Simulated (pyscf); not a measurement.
## Routes from Cl–CH(Cl)–Cl + Cl•

Candidate steps break at most two bonds and form at most two. Each was searched with GFN2-xTB (tblite) first. Optimised with ωB97X-D3(BJ)/def2-SVP in PySCF. Energies: ωB97M-D3(BJ)/def2-TZVP, kJ/mol, from the separated reactants, doublet surface; ΔG‡ with ideal gas, 1 atm, RRHO with modes under 100 cm⁻¹ raised to 100, one conformer, R ln 2 for chiral ones without a mode under 150 cm⁻¹.

```
products                            type    ΔE‡     ΔE  ΔG‡ 298 K  ΔG‡ 900 K  ν‡ (cm⁻¹)
------------------  --------------------  -----  -----  ---------  ---------  ---------
Cl–C•(Cl)–Cl + HCl  hydrogen abstraction   10.0  -29.4       23.9       88.3       621i
Cl–Cl + Cl–CH•–Cl          atom transfer  150.6  +70.7      173.8      230.3       908i
```

Plain bond fissions and candidates not yet searched are not listed, and one of them may be faster. Each barrier is that of the saddle found; lower ones may exist. The atom-transfer saddle is sharply bent at the moving Cl, and its barrier is no guide to the direct, nearly collinear abstraction, which should lie much lower: carbon radicals usually take Cl from Cl–Cl over a small barrier. Left out: orbital degeneracy and the spin-orbit lowering of Cl.
